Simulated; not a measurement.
# Nudged elastic band run: H$_{4}$NOSi

input.yaml

```yaml
crystal:
  periodic: [false, false, false]
  atoms:
    - { symbol: "N", position_ang: [-0.692907, 0.515557, -0.590421] }
    - { symbol: Si, position_ang: [0.30118, 0.160794, 0.812088] }
    - { symbol: O, position_ang: [1.650387, -0.712563, 0.292853] }
    - { symbol: H, position_ang: [-0.343704, 1.158055, -1.308131] }
    - { symbol: H, position_ang: [-1.693087, 0.680428, -0.436731] }
    - { symbol: H, position_ang: [-0.63136, -0.647246, 1.705758] }
    - { symbol: H, position_ang: [1.470792, -1.223025, -0.521116] }
magnetization:
  spin_polarized: true
  initial_magnetization: 1
basis:
  gaussian: { orbitals: def2-SVP }
hamiltonian:
  xc: pbe
  dispersion: d4
neb:
  order_check: false
  images: 7
  f_tol: 0.03
  max_iterations: 60
  final_atoms:
    - { symbol: "N", position_ang: [-0.52442467, 0.62875921, -0.64462] }
    - { symbol: Si, position_ang: [0.26721328, 1.07676888, 0.93826514] }
    - { symbol: O, position_ang: [1.05867642, -0.95806576, 0.68082051] }
    - { symbol: H, position_ang: [-0.21964269, 1.08702713, -1.51312441] }
    - { symbol: H, position_ang: [-1.54267709, 0.49388149, -0.6837941] }
    - { symbol: H, position_ang: [0.56433645, -1.52981642, 1.30325726] }
    - { symbol: H, position_ang: [0.45781931, -0.86655452, -0.1265044] }
  initial_path:
    images:
      - { positions_ang: [[-0.692907, 0.515557, -0.590421], [0.30118, 0.160794, 0.812088], [1.650387, -0.712563, 0.292853], [-0.343704, 1.158055, -1.308131], [-1.693087, 0.680428, -0.436731], [-0.63136, -0.647246, 1.705758], [1.470792, -1.223025, -0.521116]] }
      - { positions_ang: [[-0.69854977, 0.48906971, -0.61579011], [0.18769875, 0.16433403, 0.81953775], [1.53917082, -0.69536747, 0.33636245], [-0.29682603, 1.17017936, -1.26857149], [-1.69836549, 0.70577276, -0.49489369], [-0.37060829, -0.68245644, 1.64122319], [1.39878103, -1.21953197, -0.4635681]] }
      - { positions_ang: [[-0.70419254, 0.46258242, -0.64115921], [0.07421749, 0.16787406, 0.8269875], [1.42795463, -0.67817193, 0.37987191], [-0.24994807, 1.18230373, -1.22901199], [-1.70364399, 0.73111752, -0.55305638], [-0.10985658, -0.71766687, 1.57668837], [1.32677005, -1.21603893, -0.40602021]] }
      - { positions_ang: [[-0.70983531, 0.43609513, -0.66652832], [-0.03926376, 0.1714141, 0.83443725], [1.31673845, -0.6609764, 0.42338136], [-0.2030701, 1.19442809, -1.18945248], [-1.70892248, 0.75646228, -0.61121906], [0.15089513, -0.75287731, 1.51215356], [1.25475908, -1.2125459, -0.34847231]] }
      - { positions_ang: [[-0.71547808, 0.40960784, -0.69189743], [-0.15274502, 0.17495413, 0.841887], [1.20552226, -0.64378087, 0.46689081], [-0.15619214, 1.20655246, -1.14989297], [-1.71420098, 0.78180704, -0.66938175], [0.41164684, -0.78808775, 1.44761875], [1.18274811, -1.20905287, -0.29092441]] }
      - { positions_ang: [[-0.66771473, 0.46439569, -0.68007807], [-0.04775544, 0.40040782, 0.86598153], [1.1688108, -0.72235209, 0.52037324], [-0.17205478, 1.17667113, -1.24070083], [-1.67132001, 0.70982565, -0.67298484], [0.44981924, -0.97351992, 1.41152838], [1.00151591, -1.12342828, -0.24981941]] }
      - { positions_ang: [[-0.61995138, 0.51918353, -0.66825871], [0.05723413, 0.6258615, 0.89007607], [1.13209934, -0.80092331, 0.57385566], [-0.18791742, 1.14678979, -1.33150869], [-1.62843903, 0.63784427, -0.67658793], [0.48799165, -1.15895208, 1.375438], [0.82028371, -1.0378037, -0.2087144]] }
      - { positions_ang: [[-0.57218803, 0.57397137, -0.65643936], [0.1622237, 0.85131519, 0.9141706], [1.09538788, -0.87949454, 0.62733809], [-0.20378006, 1.11690846, -1.42231655], [-1.58555806, 0.56586288, -0.68019101], [0.52616405, -1.34438425, 1.33934763], [0.63905151, -0.95217911, -0.1676094]] }
      - { positions_ang: [[-0.52442467, 0.62875921, -0.64462], [0.26721328, 1.07676888, 0.93826514], [1.05867642, -0.95806576, 0.68082051], [-0.21964269, 1.08702713, -1.51312441], [-1.54267709, 0.49388149, -0.6837941], [0.56433645, -1.52981642, 1.30325726], [0.45781931, -0.86655452, -0.1265044]] }
```

Launched with:

```bash
$ dft run input.yaml --threads 2 --pin off --max-ram 3072MiB --backend cpu --events-out ev --progress --plain --runs-dir out
```

Output, in part (warnings, iteration lines, the closing report on the highest movable image, with atoms numbered from 0):

```
NEB end point (image 0): max|allowed force component| = 1.093e-2 eV/Å (the criterion of neb.relax_end_points is 1.000e-2)
NEB end point (image 8): max|allowed force component| = 1.567e-2 eV/Å (the criterion of neb.relax_end_points is 1.000e-2)
NEB iter   1: max|band force component| = 1.079e1 eV/Å  barrier→ = 4.7740 eV  barrier← = 3.4617 eV  Δτ_max = 0.1894 Å  (284 SCF iters)
NEB iter   2: max|band force component| = 4.738e0 eV/Å  barrier→ = 2.9481 eV  barrier← = 1.6358 eV  Δτ_max = 0.1852 Å  (235 SCF iters)
NEB iter   3: max|band force component| = 1.714e0 eV/Å  barrier→ = 2.2214 eV  barrier← = 0.9091 eV  Δτ_max = 0.2000 Å  (234 SCF iters)
NEB iter   4: max|band force component| = 7.234e-1 eV/Å  barrier→ = 2.0962 eV  barrier← = 0.7840 eV  Δτ_max = 0.2000 Å  (233 SCF iters)
NEB iter   5: max|band force component| = 6.186e-1 eV/Å  barrier→ = 1.9981 eV  barrier← = 0.6858 eV  Δτ_max = 0.1999 Å  (232 SCF iters)
NEB iter   6: max|band force component| = 5.698e-1 eV/Å  barrier→ = 1.9425 eV  barrier← = 0.6302 eV  Δτ_max = 0.1989 Å  (223 SCF iters)
NEB iter   7: max|band force component| = 6.252e-1 eV/Å  barrier→ = 1.9620 eV  barrier← = 0.6497 eV  CI = image 5  Δτ_max = 0.1868 Å  (231 SCF iters)
NEB iter   8: max|band force component| = 1.540e0 eV/Å  barrier→ = 2.2120 eV  barrier← = 0.8997 eV  CI = image 5  Δτ_max = 0.0954 Å  (229 SCF iters)
NEB iter   9: max|band force component| = 6.837e-1 eV/Å  barrier→ = 2.1232 eV  barrier← = 0.8109 eV  CI = image 5  Δτ_max = 0.1899 Å  (216 SCF iters)
NEB iter  10: max|band force component| = 1.959e-1 eV/Å  barrier→ = 2.0908 eV  barrier← = 0.7786 eV  CI = image 5  Δτ_max = 0.0452 Å  (217 SCF iters)
NEB iter  11: max|band force component| = 1.190e-1 eV/Å  barrier→ = 2.0862 eV  barrier← = 0.7739 eV  CI = image 5  Δτ_max = 0.1888 Å  (215 SCF iters)
NEB iter  12: max|band force component| = 2.046e-1 eV/Å  barrier→ = 2.0820 eV  barrier← = 0.7697 eV  CI = image 5  Δτ_max = 0.1002 Å  (221 SCF iters)
NEB iter  13: max|band force component| = 1.136e-1 eV/Å  barrier→ = 2.0809 eV  barrier← = 0.7686 eV  CI = image 5  Δτ_max = 0.0843 Å  (214 SCF iters)
NEB iter  14: max|band force component| = 1.689e-1 eV/Å  barrier→ = 2.0806 eV  barrier← = 0.7683 eV  CI = image 5  Δτ_max = 0.0422 Å  (212 SCF iters)
NEB iter  15: max|band force component| = 9.274e-2 eV/Å  barrier→ = 2.0806 eV  barrier← = 0.7683 eV  CI = image 5  Δτ_max = 0.0424 Å  (200 SCF iters)
NEB iter  16: max|band force component| = 4.834e-2 eV/Å  barrier→ = 2.0805 eV  barrier← = 0.7683 eV  CI = image 5  Δτ_max = 0.0840 Å  (196 SCF iters)
NEB iter  17: max|band force component| = 6.327e-2 eV/Å  barrier→ = 2.0805 eV  barrier← = 0.7683 eV  CI = image 5  Δτ_max = 0.0421 Å  (188 SCF iters)
NEB iter  18: max|band force component| = 8.738e-2 eV/Å  barrier→ = 2.0805 eV  barrier← = 0.7683 eV  CI = image 5  Δτ_max = 0.0211 Å  (183 SCF iters)
NEB iter  19: max|band force component| = 6.773e-2 eV/Å  barrier→ = 2.0805 eV  barrier← = 0.7683 eV  CI = image 5  Δτ_max = 0.0421 Å  (175 SCF iters)
NEB iter  20: max|band force component| = 8.270e-2 eV/Å  barrier→ = 2.0805 eV  barrier← = 0.7683 eV  CI = image 5  Δτ_max = 0.0838 Å  (179 SCF iters)
NEB iter  21: max|band force component| = 9.559e-2 eV/Å  barrier→ = 2.0805 eV  barrier← = 0.7683 eV  CI = image 5  Δτ_max = 0.0839 Å  (175 SCF iters)
NEB iter  22: max|band force component| = 1.097e-1 eV/Å  barrier→ = 2.0805 eV  barrier← = 0.7683 eV  CI = image 5  Δτ_max = 0.0839 Å  (176 SCF iters)
NEB iter  23: max|band force component| = 1.181e-1 eV/Å  barrier→ = 2.0805 eV  barrier← = 0.7683 eV  CI = image 5  Δτ_max = 0.0841 Å  (173 SCF iters)
NEB iter  24: max|band force component| = 1.286e-1 eV/Å  barrier→ = 2.0805 eV  barrier← = 0.7683 eV  CI = image 5  Δτ_max = 0.0842 Å  (170 SCF iters)
NEB iter  25: max|band force component| = 1.331e-1 eV/Å  barrier→ = 2.0805 eV  barrier← = 0.7683 eV  CI = image 5  Δτ_max = 0.0846 Å  (170 SCF iters)
NEB iter  26: max|band force component| = 2.138e-1 eV/Å  barrier→ = 2.0805 eV  barrier← = 0.7683 eV  CI = image 5  Δτ_max = 0.0423 Å  (169 SCF iters)
NEB iter  27: max|band force component| = 1.988e-1 eV/Å  barrier→ = 2.0805 eV  barrier← = 0.7683 eV  CI = image 5  Δτ_max = 0.0846 Å  (173 SCF iters)
NEB iter  28: max|band force component| = 3.020e-1 eV/Å  barrier→ = 2.0805 eV  barrier← = 0.7683 eV  CI = image 5  Δτ_max = 0.0847 Å  (174 SCF iters)
NEB iter  29: max|band force component| = 4.126e-1 eV/Å  barrier→ = 2.0805 eV  barrier← = 0.7683 eV  CI = image 5  Δτ_max = 0.1679 Å  (172 SCF iters)
NEB iter  30: max|band force component| = 5.422e-1 eV/Å  barrier→ = 2.0805 eV  barrier← = 0.7683 eV  CI = image 5  Δτ_max = 0.1671 Å  (180 SCF iters)
NEB iter  31: max|band force component| = 6.625e-1 eV/Å  barrier→ = 2.0805 eV  barrier← = 0.7683 eV  CI = image 5  Δτ_max = 0.1669 Å  (185 SCF iters)
NEB iter  32: max|band force component| = 3.563e-1 eV/Å  barrier→ = 2.0805 eV  barrier← = 0.7683 eV  CI = image 5  Δτ_max = 0.1988 Å  (177 SCF iters)
NEB iter  33: max|band force component| = 1.650e-1 eV/Å  barrier→ = 2.0805 eV  barrier← = 0.7683 eV  CI = image 5  Δτ_max = 0.1963 Å  (180 SCF iters)
NEB iter  34: max|band force component| = 2.622e-1 eV/Å  barrier→ = 2.0805 eV  barrier← = 0.7683 eV  CI = image 5  Δτ_max = 0.0995 Å  (183 SCF iters)
NEB iter  35: max|band force component| = 1.745e-1 eV/Å  barrier→ = 2.0805 eV  barrier← = 0.7683 eV  CI = image 5  Δτ_max = 0.0663 Å  (166 SCF iters)
NEB iter  36: max|band force component| = 1.340e-1 eV/Å  barrier→ = 2.0805 eV  barrier← = 0.7683 eV  CI = image 5  Δτ_max = 0.1000 Å  (163 SCF iters)
NEB iter  37: max|band force component| = 1.258e-1 eV/Å  barrier→ = 2.0805 eV  barrier← = 0.7683 eV  CI = image 5  Δτ_max = 0.1007 Å  (175 SCF iters)
NEB iter  38: max|band force component| = 1.722e-1 eV/Å  barrier→ = 2.0805 eV  barrier← = 0.7683 eV  CI = image 5  Δτ_max = 0.0499 Å  (173 SCF iters)
NEB iter  39: max|band force component| = 1.003e-1 eV/Å  barrier→ = 2.0805 eV  barrier← = 0.7683 eV  CI = image 5  Δτ_max = 0.0223 Å  (160 SCF iters)
NEB iter  40: max|band force component| = 3.008e-2 eV/Å  barrier→ = 2.0805 eV  barrier← = 0.7683 eV  CI = image 5  Δτ_max = 0.0498 Å  (160 SCF iters)
NEB iter  41: max|band force component| = 3.367e-2 eV/Å  barrier→ = 2.0805 eV  barrier← = 0.7683 eV  CI = image 5  Δτ_max = 0.0250 Å  (173 SCF iters)
NEB iter  42: max|band force component| = 6.564e-2 eV/Å  barrier→ = 2.0805 eV  barrier← = 0.7683 eV  CI = image 5  Δτ_max = 0.0125 Å  (170 SCF iters)
NEB iter  43: max|band force component| = 5.312e-2 eV/Å  barrier→ = 2.0805 eV  barrier← = 0.7683 eV  CI = image 5  Δτ_max = 0.0124 Å  (154 SCF iters)
NEB iter  44: max|band force component| = 4.148e-2 eV/Å  barrier→ = 2.0805 eV  barrier← = 0.7683 eV  CI = image 5  Δτ_max = 0.0125 Å  (156 SCF iters)
NEB iter  45: max|band force component| = 1.077e-2 eV/Å  barrier→ = 2.0805 eV  barrier← = 0.7683 eV  CI = image 5  Δτ_max = 0.0000 Å  (366 SCF iters)
Total energy: -11464.66713449 eV, -421.3187461620 hartree
Atom 0 at    -0.571071     0.753076    -0.619111 Å, force    -0.000003    -0.000005     0.000004 eV/Å
Atom 1 at     0.385554     0.762090     0.857110 Å, force     0.000000     0.000008    -0.000002 eV/Å
Atom 2 at     1.210368    -1.028915     0.607406 Å, force     0.000009    -0.000005    -0.000008 eV/Å
Atom 3 at    -0.716123     1.622922    -1.139214 Å, force     0.000001     0.000002     0.000002 eV/Å
Atom 4 at    -1.249177     0.041852    -0.911422 Å, force     0.000003    -0.000002    -0.000003 eV/Å
Atom 5 at     0.170139    -0.849877     1.396600 Å, force    -0.000009     0.000002     0.000005 eV/Å
Atom 6 at     0.831611    -1.369147    -0.237069 Å, force    -0.000001     0.000000     0.000001 eV/Å
Dipole moment:    -0.399667    -0.133455    -0.502893 e Å
```

The forces met the threshold. The profile has 2 maxima (images 1, 5) with wells between them (image 2): this band takes more than one step, which may be the mechanism or a detour left from its start path. Neighbouring images differ by up to 1.7 eV, so the band resolves the path poorly. A vibrational analysis at the climbing image gives one clearly imaginary mode, 1127i cm⁻¹: a first-order saddle point.

Final band (atoms are numbered from 1 in the order of the input):

```csv
image,path coordinate (Å),energy (kJ/mol),Si2–H6 (Å),O3–H6 (Å)
0,0.00,0.0,1.52,2.68
1,0.93,2.7,1.52,2.55
2,1.87,0.1,1.51,2.51
3,2.80,2.9,1.51,2.49
4,3.74,40.6,1.50,2.28
5,4.67,200.7,1.71,1.32
6,5.22,148.7,2.17,1.00
7,5.76,132.8,2.50,0.98
8,6.31,126.6,2.65,0.98
```

The run took 4.7 min on 2 threads of Arm Neoverse V2, with other jobs on the host, peak memory 0.13 GiB.
